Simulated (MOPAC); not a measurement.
Energy landscape of H2Si, triplet (an excited state: the ground state is a singlet): map of symmetric stretch and bend. Scanned: Si-H bond length and H-Si-H angle.

Calculation: MOPAC with PM6, unrestricted, heats of formation.

Energy in kJ/mol above the lowest grid point; x is the Si-H bond length (Å), y the H-Si-H angle (°).

```csv
y \ x,1.26,1.35,1.40,1.49,1.54,1.64,1.71,1.78,1.85,1.93,2
180,194.9,137.3,117.5,101.4,102.0,119.8,142.3,170.0,200.7,236.9,268.1
168.62,157.5,101.1,81.9,66.9,68.4,89.7,116.2,149.2,185.6,227.4,262.0
161.69,141.0,84.5,65.3,50.3,52.0,73.4,100.2,133.7,171.5,216.3,254.1
150.89,119.1,62.6,43.4,28.6,30.4,52.2,79.4,113.6,152.5,199.5,240.4
141.55,104.5,48.0,28.8,14.2,16.1,38.3,65.8,100.5,140.0,188.2,230.6
129.24,92.7,36.2,17.0,2.4,4.4,27.0,54.8,89.9,130.0,179.2,222.9
118.78,90.9,34.1,14.8,0.0,2.0,24.5,52.5,87.8,128.2,177.8,222.0
112.39,94.1,36.9,17.5,2.5,4.3,26.7,54.6,89.9,130.4,180.1,224.4
100.90,109.1,51.1,31.3,15.5,17.0,38.7,66.2,101.2,141.4,190.8,234.9
89.88,136.1,77.1,56.7,39.9,40.8,61.4,88.1,122.3,161.6,210.1,253.2
78.98,176.5,116.0,94.8,76.8,76.9,96.0,240.6,250.5,266.5,289.8,312.7
70,402.5,317.6,282.0,236.6,221.2,209.1,213.1,225.2,243.4,269.1,294.2
```

The 70° row, and the 78.98° row from 1.71 Å outwards, break away from the smooth surface (note the jump from 96.0 to 240.6 kJ/mol between 1.64 and 1.71 Å). The SCF has evidently settled on a different triplet solution there, not necessarily the lowest, so these points should not be read as part of the same surface.

Points that lie below all their neighbours on the grid: x = 1.49, y = 118.78 (0.0 kJ/mol).
